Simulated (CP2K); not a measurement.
**B3LYP/6-31G(d) (spherical functions) run of H2O3 (SMILES OOO)**

What is the energy change on altering one bond length of H2O3 at B3LYP/6-31G* (spherical functions)? 

Program for the calculation: CP2K 2026.2.

3 further runs of the same task are left out: 3 that didn't finish.

## 1. The system as given

The species is H2O3 (5 atoms), meant as a singlet with charge 0. As SMILES, `OOO`. Geometry: relaxed at PBE0-D4/def2-TZVP. This is a higher conformer, about 11 kJ/mol above the lowest found by a separate search.

Bond lengths: O1–O2 1.403 Å, O2–O3 1.403 Å, O1–H4 0.968 Å, O3–H5 0.968 Å. Angles: O1–O2–O3 108.0°, O2–O1–H4 102.8°, O2–O3–H5 102.8°.

## 2. A single-point energy at B3LYP/6-31G(d) (spherical functions)

gas.inp reads:

```
&FORCE_EVAL
  METHOD Quickstep
  &DFT
    BASIS_SET_FILE_NAME ./6_31gs.basis
    POTENTIAL_FILE_NAME POTENTIAL
    &QS
      METHOD GAPW
      EPS_DEFAULT 1.0E-10
    &END
    &MGRID
      CUTOFF 280
      REL_CUTOFF 50
      NGRIDS 4
    &END
    &POISSON
      PERIODIC NONE
      POISSON_SOLVER MULTIPOLE
    &END
    &SCF
      SCF_GUESS ATOMIC
      EPS_SCF 1.0E-07
      MAX_SCF 150
      ADDED_MOS 10
      &DIAGONALIZATION
        ALGORITHM STANDARD
      &END
      &MIXING
        METHOD DIRECT_P_MIXING
        ALPHA 0.4
      &END
    &END
    &XC
      &XC_FUNCTIONAL
        &HYB_GGA_XC_B3LYP
        &END
      &END
      &HF
        FRACTION 0.2
        &SCREENING
          EPS_SCHWARZ 1.0E-10
        &END
        &MEMORY
          MAX_MEMORY 1050
        &END
      &END
    &END
    &PRINT
      &MOMENTS
        PERIODIC F
        REFERENCE COM
        MAX_MOMENT 1
      &END
      &MO ON
        ENERGIES T
        OCCUPATION_NUMBERS T
        NDIGITS 6
        &EACH
          QS_SCF 0
        &END
        ADD_LAST NUMERIC
      &END
      &LOWDIN ON
      &END
      &HIRSHFELD OFF
      &END
    &END
  &END
  &SUBSYS
    &CELL
      ABC 9.5 8.5 8.5
      PERIODIC NONE
    &END
    &COORD
      O      3.817245     3.508915     4.061345
      O      4.651915     4.165305     4.977715
      O      5.958655     4.142035     4.468555
      H      3.475155     4.237085     3.522285
      H      6.024845     4.991085     4.007485
    &END
    &KIND O
      BASIS_SET 6-31Gs
      POTENTIAL ALL
      LEBEDEV_GRID 194
      RADIAL_GRID 100
    &END
    &KIND H
      BASIS_SET 6-31Gs
      POTENTIAL ALL
      LEBEDEV_GRID 194
      RADIAL_GRID 100
    &END
  &END
&END

&GLOBAL
  PROJECT_NAME gas
  RUN_TYPE ENERGY
  PRINT_LEVEL MEDIUM
&END
```

Started as:

```console
OMP_NUM_THREADS=1 cp2k.psmp -i gas.inp -o gas.out
```

Output:

```text
CP2K| version string:                                       CP2K version 2026.2
[...]
 GLOBAL| Method name                                                        CP2K
[...]
 GLOBAL| Run type                                                         ENERGY
[...]
 DFT| Spin restricted Kohn-Sham (RKS) calculation                            RKS
 DFT| Multiplicity                                                             1
[...]
 DFT| Charge                                                                   0
[...]
 FUNCTIONAL| HYB_GGA_XC_B3LYP:
[...]
 QS| Method:                                                                GAPW
[...]
 QS| Density cutoff [a.u.]:                                                140.0
[...]
 QS| Relative density cutoff [a.u.]:                                        25.0
[...]
                             - Atoms:                                          5
[...]
                             - Spherical basis functions:                     46
[...]
 Number of electrons:                                                         26
[...]
     1 P_Mix/Diag. 0.40E+00    1.3     0.48169735      -227.0172313751 -2.27E+02
[...]
    14 DIIS/Diag.  0.14E-06    0.8     0.00000010      -226.6665119418 -6.25E-13
  *** SCF run converged in    14 steps ***
[...]
  Overlap energy of the core charge distribution:               0.00000007828359
  Self energy of the core charge distribution:               -221.55130860134435
  Core Hamiltonian energy:                                    -18.42123337293111
  Hartree energy:                                              63.63116382917720
  Exchange-correlation energy:                                 -9.20760459552896
  Hartree-Fock Exchange energy:                                -5.04865026268813
[...]
                     Mulliken Population Analysis
 #  Atom  Element  Kind  Atomic population                           Net charge
       1     O        1          8.368827                             -0.368827
       2     O        1          8.086601                             -0.086601
       3     O        1          8.368884                             -0.368884
       4     H        2          0.587850                              0.412150
       5     H        2          0.587839                              0.412161
 # Total charge                             26.000000                 -0.000000
[...]
  Dipole moment [Debye]
    X= -0.4165639E+00 Y=  0.2677375E+01 Z= -0.1973490E+01  Total=      3.3520931
 ENERGY| Total FORCE_EVAL ( QS ) energy [hartree]           -226.666511941759609
[...]
```

Wall time 13 s (1 thread of Arm Neoverse V1, shared host); peak memory 0.44 GiB.

## 3. The distorted shape at the same level

molecule.inp reads:

```
&GLOBAL
  PROJECT molecule
  RUN_TYPE ENERGY
  PRINT_LEVEL MEDIUM
&END

&FORCE_EVAL
  METHOD QS
  &DFT
    BASIS_SET_FILE_NAME ./6_31gs.basis
    POTENTIAL_FILE_NAME POTENTIAL
    &QS
      METHOD GAPW
      EPS_DEFAULT 1.0E-10
    &END
    &MGRID
      CUTOFF 280
      REL_CUTOFF 50
      NGRIDS 4
    &END
    &POISSON
      PERIODIC NONE
      POISSON_SOLVER MULTIPOLE
    &END
    &SCF
      SCF_GUESS ATOMIC
      EPS_SCF 1.0E-07
      MAX_SCF 100
      ADDED_MOS 3
      &DIAGONALIZATION
        ALGORITHM STANDARD
      &END
      &MIXING
        METHOD DIRECT_P_MIXING
        ALPHA 0.4
      &END
    &END
    &XC
      &XC_FUNCTIONAL
        &HYB_GGA_XC_B3LYP
        &END
      &END
      &HF
        FRACTION 0.2
        &SCREENING
          EPS_SCHWARZ 1.0E-10
        &END
        &MEMORY
          MAX_MEMORY 1050
        &END
      &END
    &END
    &PRINT
      &MOMENTS
        PERIODIC F
        REFERENCE COM
        MAX_MOMENT 1
      &END
      &MO ON
        ENERGIES T
        OCCUPATION_NUMBERS T
        NDIGITS 6
        &EACH
          QS_SCF 0
        &END
        ADD_LAST NUMERIC
      &END
      &LOWDIN ON
      &END
      &HIRSHFELD OFF
      &END
    &END
  &END
  &SUBSYS
    &CELL
      ABC 9.6 9.2 8.5
      PERIODIC NONE
    &END
    &COORD
      O     -1.021274    -1.379236     0.222740
      O     -0.186604    -0.722846     1.139110
      O      1.120136    -0.746116     0.629950
      H     -1.363364    -0.651066    -0.316320
      H      1.239280     0.782200    -0.199990
    &END
    &TOPOLOGY
      &CENTER_COORDINATES
      &END
    &END
    &KIND O
      BASIS_SET 6-31Gs
      POTENTIAL ALL
      LEBEDEV_GRID 194
      RADIAL_GRID 100
    &END
    &KIND H
      BASIS_SET 6-31Gs
      POTENTIAL ALL
      LEBEDEV_GRID 194
      RADIAL_GRID 100
    &END
  &END
&END
```

Started as:

```console
OMP_NUM_THREADS=1 cp2k.psmp -i molecule.inp > molecule.out 2>&1
```

Output:

```text
CP2K| version string:                                       CP2K version 2026.2
[...]
 GLOBAL| Method name                                                        CP2K
[...]
 GLOBAL| Run type                                                         ENERGY
[...]
 DFT| Spin restricted Kohn-Sham (RKS) calculation                            RKS
 DFT| Multiplicity                                                             1
[...]
 DFT| Charge                                                                   0
[...]
 FUNCTIONAL| HYB_GGA_XC_B3LYP:
[...]
 QS| Method:                                                                GAPW
[...]
 QS| Density cutoff [a.u.]:                                                140.0
[...]
 QS| Relative density cutoff [a.u.]:                                        25.0
[...]
                             - Atoms:                                          5
[...]
                             - Spherical basis functions:                     46
[...]
 Number of electrons:                                                         26
[...]
     1 P_Mix/Diag. 0.40E+00    1.3     0.47882581      -226.7421938658 -2.27E+02
[...]
    23 DIIS/Diag.  0.71E-07    0.9     0.00000007      -226.5524095174 -1.42E-13
  *** SCF run converged in    23 steps ***
[...]
  Overlap energy of the core charge distribution:               0.00000003914627
  Self energy of the core charge distribution:               -221.55130860134435
  Core Hamiltonian energy:                                    -18.96642720138716
  Hartree energy:                                              64.09918211802876
  Exchange-correlation energy:                                 -9.05046637959733
  Hartree-Fock Exchange energy:                                -4.99139003632249
[...]
                     Mulliken Population Analysis
 #  Atom  Element  Kind  Atomic population                           Net charge
       1     O        1          8.359555                             -0.359555
       2     O        1          8.022989                             -0.022989
       3     O        1          8.162067                             -0.162067
       4     H        2          0.579133                              0.420867
       5     H        2          0.876256                              0.123744
 # Total charge                             26.000000                 -0.000000
[...]
  Dipole moment [Debye]
    X= -0.9849113E+00 Y=  0.2071993E+01 Z= -0.1575914E+01  Total=      2.7832913
 ENERGY| Total FORCE_EVAL ( QS ) energy [hartree]           -226.552409517391652
[...]
```

Wall time 22 s (1 thread of Arm Neoverse V1, shared host); peak memory 0.47 GiB.

## 4. Results

Level: B3LYP/6-31G* (spherical functions).

```
                                                         quantity          value
                                        first shape: total energy  -226.66651 Eh
                                       first shape: dipole moment         3.35 D
                                         first shape: HOMO energy       -7.91 eV
                                         first shape: LUMO energy        0.58 eV
                                       first shape: HOMO–LUMO gap        8.49 eV
                                    distorted shape: total energy  -226.55241 Eh
                                   distorted shape: dipole moment         2.78 D
                                     distorted shape: HOMO energy       -7.87 eV
                                     distorted shape: LUMO energy       -3.73 eV
                                   distorted shape: HOMO–LUMO gap        4.14 eV
energy change with the O3–H5 bond stretched from 0.968 to 1.743 Å       3.105 eV
```

In words: With the O3–H5 bond stretched from 0.968 to 1.743 Å the energy rises by 3.10 eV (72 kcal/mol). The first shape isn't relaxed at this level, so the change isn't measured from a minimum. A restricted reference can't describe the breaking bond well at this length.
